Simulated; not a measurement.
`C=CCCCC` + NH₃ → `CCCN` + propene  (substitution at a C–C bond)

Calculated with an electronic-structure code (gas phase, PBE0-D4/def2-TZVP geometries, no zero-point term in ΔE). CBS: MP2 limit from def2 TZ/QZ plus the TZ coupled-cluster correction, frozen cores. This one scheme is used for every species. Functionals use def2-TZVPP. One conformer a species, not always the lowest.

`C=CCCCC`:

Cartesian coordinates in Å:
```
C 1.518 1.078 1.658
C 0.665 0.063 1.656
C -0.712 0.092 1.082
C -0.927 -0.969 0.001
C -0.015 -0.829 -1.211
C -0.209 0.468 -1.980
H 2.507 0.989 2.092
H 1.253 2.039 1.227
H 0.976 -0.885 2.095
H -0.924 1.091 0.688
H -1.437 -0.084 1.885
H -1.973 -0.931 -0.325
H -0.781 -1.959 0.447
H 1.029 -0.906 -0.889
H -0.193 -1.677 -1.880
H -1.251 0.590 -2.291
H 0.410 0.489 -2.879
H 0.062 1.339 -1.378
```

NH₃:

```xyz
4

N    -0.128    0.173   -0.181
H    -0.791   -0.292    0.427
H     0.395   -0.550   -0.659
H     0.524    0.668    0.414
```

`CCCN`:

Cartesian coordinates in Å:
```
C 0.063 1.711 -0.258
C -0.432 0.360 0.227
C 0.473 -0.788 -0.199
N 0.068 -2.116 0.226
H 0.125 1.740 -1.350
H -0.598 2.521 0.057
H 1.062 1.928 0.132
H -1.444 0.175 -0.153
H -0.513 0.363 1.321
H 0.558 -0.794 -1.291
H 1.487 -0.607 0.177
H -0.856 -2.333 -0.128
H 0.007 -2.159 1.237
```

`C=CC`:

```xyz
9

C    -1.153   -0.738    0.211
C    -0.030   -0.376   -0.392
C     0.860    0.735    0.049
H    -1.510   -0.225    1.099
H    -1.758   -1.557   -0.160
H     0.286   -0.921   -1.280
H     1.867    0.368    0.269
H     0.967    1.487   -0.739
H     0.471    1.227    0.942
```

| level | ΔE (kcal/mol) |
| --- | --- |
| PBE-D4 | 7.0 |
| PBE0 | 5.8 |
| SCS-MP2/def2-TZVPP | 8.2 |
| CCSD/def2-TZVPP | 7.7 |
| CCSD(T)/def2-TZVPP | 8.3 |
| HF/def2-QZVPP | 4.1 |
| SCS-MP2/def2-QZVPP | 8.4 |
| MP2/CBS(def2) | 9.8 |

(1) What does CCSD(T)/CBS give? (Best estimate.)

Largest T1 diagnostic among the species: 0.010.

## Answers

(1) Computed: +8.6 kcal/mol. The listed levels differ from it by -1.6, -2.8, -0.4, -0.9, -0.3, -4.5, -0.2, 1.2 kcal/mol.

In def2-TZVPP, CCSD(T) changes the Hartree–Fock value by +4.1 kcal/mol (the triples alone add +0.5 kcal/mol) and MP2 changes it by +5.4 kcal/mol. The D4 term adds +2.5 kcal/mol with B3LYP and +1.5 kcal/mol with PBE0; it sums over pairs of atoms, weighted by their polarisabilities, and B3LYP, whose exchange is more repulsive, gets the larger term.

B3LYP here is the variant with VWN-RPA as its local correlation; programs differ in this.

CCSD(T)/CBS has its own doubt, a few kJ/mol and more with outer-core shells, so smaller differences from it don't rank the levels.

Wall times of runs on species here (4 to 18 atoms): PBE-D4/def2-TZVPP single point (4 runs), 1.1 to 12 s each on 2 to 4 threads, plus one NVIDIA H100 GPU for one of the runs; PBE0-D4/def2-TZVPP single point (4 runs), 0.46 to 11 s each on 2 to 4 threads, plus one NVIDIA H100 GPU for one of the runs; CCSD(T)/def2-QZVPP single point, 10 s on 2 threads; MP2/def2-QZVPP single point (3 runs), 7.5 to 20 s each on 2 to 4 threads, plus one NVIDIA H100 GPU for one of the runs; CCSD(T)/def2-TZVPP single point (4 runs), 1.6 to 87 s each on 2 to 4 threads, plus one NVIDIA H100 GPU for one of the runs; PBE0-D4/def2-TZVP vibrational analysis (3 runs), 7.5 s to 1.7 min each on 2 to 4 threads. They ran on AMD EPYC 7R13 or Arm Neoverse V2 (where recorded). Some hosts and some GPUs were shared, and the program was a development build.
